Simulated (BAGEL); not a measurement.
# H2S (hydrogen sulfide) at MRCI(8,6)/6-31G(d) (density fitting with qzvpp-jkfit, spherical functions)

Aim: the energy change on altering one bond length of H2S (hydrogen sulfide) at MRCI(8,6)/6-31G* (density fitting with qzvpp-jkfit, spherical functions), from 2 runs. 

The calculation is run with BAGEL 1.2.2.

13 further runs of the same task are left out: 13 set aside as unsound or not needed.

### 1 The system as given

H2S: 3 atoms, total charge 0, spin state singlet. SMILES: `S`. The shape is that of a PBE0-D4/def2-TZVP optimisation.

Bond lengths: S1–H2 1.341 Å, S1–H3 1.341 Å. Angles: H2–S1–H3 92.3°.

### 2 A single-point energy at MRCI(8,6)/6-31G(d) (density fitting with qzvpp-jkfit, spherical functions)

The input, input.json:

```json
{ "bagel" : [

{
  "title" : "molecule",
  "basis" : "6-31gs.json",
  "df_basis" : "qzvpp-jkfit",
  "angstrom" : true,
  "geometry" : [
    { "atom" : "S", "xyz" : [    0.495500,   -0.280600,    0.243900 ] },
    { "atom" : "H", "xyz" : [    0.097900,    0.997700,    0.162400 ] },
    { "atom" : "H", "xyz" : [   -0.593400,   -0.717100,   -0.406300 ] }
  ]
},
{
  "title" : "hf"
},
{
  "title" : "casscf",
  "nstate" : 1,
  "nact" : 6,
  "nclosed" : 5,
  "maxiter" : 200,
  "natocc" : true
},
{
  "title" : "print",
  "file" : "orbitals.molden",
  "orbitals" : true
},
{
  "title" : "smith",
  "method" : "mrci",
  "ncore" : 5
}

]}
```

The basis set 6-31G* is read from a file made from the Basis Set Exchange's data (not shown).

Command:

```bash
$ BAGEL_NUM_THREADS=1 BAGEL input.json > input.out
```

The program printed:

```text
* using 1 threads per process

  ===============================================================
  ===============================================================

  *** Geometry ***

  { "atom" : "S", "xyz" : [      0.936359,     -0.530257,      0.460904 ] },
  { "atom" : "H", "xyz" : [      0.185004,      1.885380,      0.306892 ] },
  { "atom" : "H", "xyz" : [     -1.121363,     -1.355123,     -0.767796 ] },

  Number of auxiliary basis functions:      164

  Since a DF basis is specified, we compute 2- and 3-index integrals:
    o Being stored without compression. Storage requirement is 0.001 GB

  Number of basis functions:       22
  Number of electrons      :       18

    * METHOD: MOLECULE                             0.04

  *** RHF ***

  === Nuclear Repulsion ===
    12.8990794789

      * DIIS with orbital gradients will be used.

  === RHF iteration (6-31gs.json) ===
      0       -398.64228535          0.01925301           0.00
      1       -398.66366918          0.00463028           0.00
      2       -398.66522172          0.00139193           0.00
      3       -398.66538010          0.00020601           0.00
      4       -398.66538369          0.00003894           0.00
      5       -398.66538389          0.00000796           0.00
      6       -398.66538389          0.00000153           0.00
      7       -398.66538389          0.00000018           0.00
      8       -398.66538389          0.00000004           0.00
      9       -398.66538389          0.00000001           0.00
    * SCF iteration converged.

    * Permanent dipole moment:
           (    0.436472,    -0.247207,     0.214841) a.u.

    * METHOD: HF                                   0.07

  ---------------------------
      CASSCF calculation
  ---------------------------

    * nstate   :      1
    * nclosed  :      5
    * nact     :      6
    * nvirt    :     11
  === CASSCF iteration (6-31gs.json) ===

    * Using the second-order algorithm

      0  0      -398.68048251     3.76e-03      0.01

      1  0      -398.70054052     2.14e-03      0.02

      2  0      -398.70119729     3.83e-04      0.01

      3  0      -398.70133670     2.15e-04      0.01

      4  0      -398.70137043     1.18e-04      0.01

      5  0      -398.70137903     6.32e-05      0.01

      6  0      -398.70138133     3.34e-05      0.01

      7  0      -398.70138196     1.76e-05      0.01

      8  0      -398.70138213     9.25e-06      0.02

      9  0      -398.70138218     4.86e-06      0.01

     10  0      -398.70138219     2.56e-06      0.01

     11  0      -398.70138220     1.34e-06      0.02

     12  0      -398.70138220     7.06e-07      0.02

     13  0      -398.70138220     3.71e-07      0.02

     14  0      -398.70138220     1.95e-07      0.02

     15  0      -398.70138220     1.03e-07      0.01

     16  0      -398.70138220     5.39e-08      0.01

     17  0      -398.70138220     2.83e-08      0.01

     18  0      -398.70138220     1.49e-08      0.01

     19  0      -398.70138220     7.89e-09      0.01

    * Second-order optimization converged. *

     guess   0:   closed 1111..               open ......

  === FCI iteration ===

      0  0      -398.66489088     1.52e-02      0.00
      1  0      -398.70028761     3.09e-03      0.00
      2  0      -398.70133931     5.44e-04      0.00
      3  0      -398.70137888     1.52e-04      0.00
      4  0      -398.70138208     3.08e-05      0.00
      5  0      -398.70138219     7.47e-06      0.00
      6  0      -398.70138220     1.44e-06      0.00
      7  0      -398.70138220     2.39e-07      0.00
      8  0      -398.70138220     4.41e-08      0.00
      9  0      -398.70138220     6.29e-09      0.00
     10  0      -398.70138220     1.17e-09      0.00
     11  0      -398.70138220     2.02e-10      0.00
     12  0 *    -398.70138220     3.51e-11      0.00

     * ci vector, state   0, <S^2> = 0.0000
       2222..     0.9867310465
       222.2.    -0.0759958719
       22.2.2    -0.0545171149
       22abab     0.0515161330
       22baba     0.0515161330
       22.22.    -0.0506421400

    * METHOD: CASSCF                               0.30

    * METHOD: PRINT                                0.00

  === SMITH program ===

    * freezing 5 orbitals
    * XMS rotation is only appropriate for CASPT2, and will not be used with mrci

    * Approximate memory requirement for SMITH calulation per MPI process:
      o Storage requirement for T-amplitude, lambda, and residual is 0.00 GB
      o Storage requirement for MO integrals is 0.00 GB
    * Calculating and saving rdm4

    * Zeroth order energy : state  0       -4.8540817535

      ---- iteration ----

        0   0  -398.80362319     0.01940032      2.17
        1   0  -398.80617230     0.00385413      1.95
        2   0  -398.80628018     0.00084842      1.97
        3   0  -398.80628664     0.00025595      1.99
        4   0  -398.80628721     0.00006053      1.99
        5   0  -398.80628724     0.00001532      1.99
        6   0  -398.80628725     0.00000378      2.17
        7   0  -398.80628725     0.00000079      2.01

      -------------------

        0   0  -398.81119281     0.00000000      0.00

    * METHOD: SMITH                               16.44

  ===============================================================
```

Wall time 17 s (1 thread of Intel Xeon Platinum 8259CL at 2.50GHz (Skylake/Cascade Lake), shared host); peak memory 0.11 GiB.

### 3 The distorted shape

The input, input.json:

```json
{ "bagel": [

{
  "title": "molecule",
  "basis": "6-31gs.json",
  "df_basis": "qzvpp-jkfit",
  "angstrom": true,
  "geometry": [
    { "atom": "S", "xyz": [    0.822132,   -0.149665,    0.438938 ] },
    { "atom": "H", "xyz": [    0.424532,    1.128635,    0.357438 ] },
    { "atom": "H", "xyz": [   -0.593400,   -0.717100,   -0.406300 ] }
  ]
},
{
  "title": "hf"
},
{
  "title": "casscf",
  "nstate": 1,
  "nact": 6,
  "nclosed": 5,
  "maxiter": 200,
  "natocc": true
},
{
  "title": "print",
  "file": "orbitals.molden",
  "orbitals": true
},
{
  "title": "smith",
  "method": "mrci",
  "ncore": 5
}

]}
```

The basis set 6-31G* is read from a file made from the Basis Set Exchange's data (not shown).

Command:

```bash
$ BAGEL_NUM_THREADS=1 BAGEL input.json > input.out
```

The program printed:

```text
* using 1 threads per process

  ===============================================================
  ===============================================================

  *** Geometry ***

  { "atom" : "S", "xyz" : [      1.553604,     -0.282826,      0.829473 ] },
  { "atom" : "H", "xyz" : [      0.802249,      2.132811,      0.675460 ] },
  { "atom" : "H", "xyz" : [     -1.121363,     -1.355123,     -0.767796 ] },

  Number of auxiliary basis functions:      164

  Since a DF basis is specified, we compute 2- and 3-index integrals:
    o Being stored without compression. Storage requirement is 0.001 GB

  Number of basis functions:       22
  Number of electrons      :       18

    * METHOD: MOLECULE                             0.03

  *** RHF ***

  === Nuclear Repulsion ===
    11.4049361818

      * DIIS with orbital gradients will be used.

  === RHF iteration (6-31gs.json) ===
      0       -398.59006871          0.01918575           0.00
      1       -398.61288009          0.00485023           0.00
      2       -398.61496853          0.00169275           0.00
      3       -398.61522618          0.00026811           0.00
      4       -398.61523344          0.00006644           0.00
      5       -398.61523414          0.00001592           0.00
      6       -398.61523417          0.00000360           0.00
      7       -398.61523418          0.00000062           0.00
      8       -398.61523418          0.00000012           0.00
      9       -398.61523418          0.00000002           0.00
     10       -398.61523418          0.00000000           0.00
    * SCF iteration converged.

    * Permanent dipole moment:
           (    0.369123,    -0.295134,     0.172356) a.u.

    * METHOD: HF                                   0.06

  ---------------------------
      CASSCF calculation
  ---------------------------

    * nstate   :      1
    * nclosed  :      5
    * nact     :      6
    * nvirt    :     11
  === CASSCF iteration (6-31gs.json) ===

    * Using the second-order algorithm

      0  0      -398.64430510     6.54e-03      0.00

      1  0      -398.66526838     1.86e-03      0.01

      2  0      -398.66583146     3.26e-04      0.01

      3  0      -398.66589602     1.63e-04      0.01

      4  0      -398.66591221     8.37e-05      0.01

      5  0      -398.66591646     4.29e-05      0.01

      6  0      -398.66591756     2.19e-05      0.01

      7  0      -398.66591785     1.12e-05      0.01

      8  0      -398.66591793     5.67e-06      0.01

      9  0      -398.66591794     2.88e-06      0.01

     10  0      -398.66591795     1.46e-06      0.01

     11  0      -398.66591795     7.40e-07      0.01

     12  0      -398.66591795     3.75e-07      0.01

     13  0      -398.66591795     1.90e-07      0.02

     14  0      -398.66591795     9.63e-08      0.02

     15  0      -398.66591795     4.88e-08      0.02

     16  0      -398.66591795     2.46e-08      0.01

     17  0      -398.66591795     1.25e-08      0.01

     18  0      -398.66591795     6.45e-09      0.01

    * Second-order optimization converged. *

     guess   0:   closed 1111..               open ......

  === FCI iteration ===

      0  0      -398.61401613     1.54e-02      0.00
      1  0      -398.66340401     4.14e-03      0.00
      2  0      -398.66577825     8.85e-04      0.00
      3  0      -398.66590406     2.57e-04      0.00
      4  0      -398.66591686     7.01e-05      0.00
      5  0      -398.66591785     2.26e-05      0.00
      6  0      -398.66591795     5.96e-06      0.00
      7  0      -398.66591795     1.32e-06      0.00
      8  0      -398.66591795     2.61e-07      0.00
      9  0      -398.66591795     4.87e-08      0.00
     10  0      -398.66591795     8.27e-09      0.00
     11  0      -398.66591795     1.50e-09      0.00
     12  0      -398.66591795     3.98e-10      0.00
     13  0 *    -398.66591795     8.47e-11      0.00

     * ci vector, state   0, <S^2> = 0.0000
       2222..     0.9720343502
       222.2.    -0.1998545948
       22.2.2    -0.1052068985

    * METHOD: CASSCF                               0.29

    * METHOD: PRINT                                0.00

  === SMITH program ===

    * freezing 5 orbitals
    * XMS rotation is only appropriate for CASPT2, and will not be used with mrci

    * Approximate memory requirement for SMITH calulation per MPI process:
      o Storage requirement for T-amplitude, lambda, and residual is 0.00 GB
      o Storage requirement for MO integrals is 0.00 GB
    * Calculating and saving rdm4

    * Zeroth order energy : state  0       -4.6067912215

      ---- iteration ----

        0   0  -398.76593307     0.01882753      2.09
        1   0  -398.76847822     0.00383646      1.97
        2   0  -398.76859402     0.00087187      1.95
        3   0  -398.76860096     0.00024823      1.93
        4   0  -398.76860152     0.00006289      2.05
        5   0  -398.76860155     0.00001622      2.04
        6   0  -398.76860156     0.00000426      2.10
        7   0  -398.76860156     0.00000098      2.03

      -------------------

        0   0  -398.77343062     0.00000000      0.00

    * METHOD: SMITH                               16.38

  ===============================================================
```

Wall time 17 s (1 thread of Intel Xeon Platinum 8259CL at 2.50GHz (Skylake/Cascade Lake), shared host); peak memory 0.11 GiB.

### 4 Outcome

Level: MRCI(8,6)/6-31G* (density fitting with qzvpp-jkfit, spherical functions), 5 core orbitals frozen.

| quantity | value |
| --- | --- |
| first shape: total energy | -398.80629 Eh |
| distorted shape: total energy | -398.76860 Eh |
| energy change with the S1–H3 bond stretched from 1.341 to 1.744 Å | 1.025 eV |

With the S1–H3 bond stretched from 1.341 to 1.744 Å the energy rises by 1.03 eV (24 kcal/mol). The first shape isn't relaxed at this level, so the change isn't measured from a minimum. With the Davidson correction the energy (first shape) is -398.81119 Eh. With the Davidson correction the energy (distorted shape) is -398.77343 Eh.
